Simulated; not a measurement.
Input file:

```yaml
crystal:
  periodic: [false, false, false]
  atoms:
    - {symbol: Se, position_ang: [0.000000, 0.000000, 0.000000]}
    - {symbol: Na, position_ang: [0.000000, 0.000000, 2.362000]}
basis:
  gaussian: {orbitals: def2-SVP}
total_charge: 1
correlation: {active_space: {window: {electrons: 4, orbitals: 2}, states: [{multiplicity: 1, weights: [1, 1, 1, 1]}]}}
output: {forces: true}
```

```sh
$ dft run in.yaml --threads 1 --pin off --events-out ev --progress --plain --max-ram 2393MiB
```

The program prints:

```
692 factors; integrals over basis functions are off by at most 2.6e-7 eV
mean field evaluation 1: about -69689.5151 eV, gradient 1.4e1 eV
mean field evaluation 2: about -69689.5546 eV, gradient 1.4e1 eV
mean field evaluation 4: about -69689.9060 eV, gradient 3.9e-1 eV
mean field evaluation 8: about -69689.9078 eV, gradient 1.4e-3 eV
mean field evaluation 16: about -69689.9051 eV, gradient 4.4e-1 eV
mean field evaluation 32: about -69688.9381 eV, gradient 2.4e-6 eV
mean field evaluation 64: about -69688.9361 eV, gradient 4.7e-1 eV
mean field -69689.90780500 eV, -2561.0568743176 hartree, gradient 1.5e-6 eV, S^2 0.000000; 9 other end points of the search recorded, 0 dependent functions left out
reference -69689.90780500 eV, -2561.0568743176 hartree; 22, 22 occupied and 25, 25 virtual orbitals, 692 factors
Error: 4 states are sought, and the space of determinants holds 1 states of this symmetry and spin
```

The run gave no result to rely on (stopped by an error).

Ran on 1 thread of Arm Neoverse V1, shared host: 1.3 s wall, 0.19 GiB peak host memory.
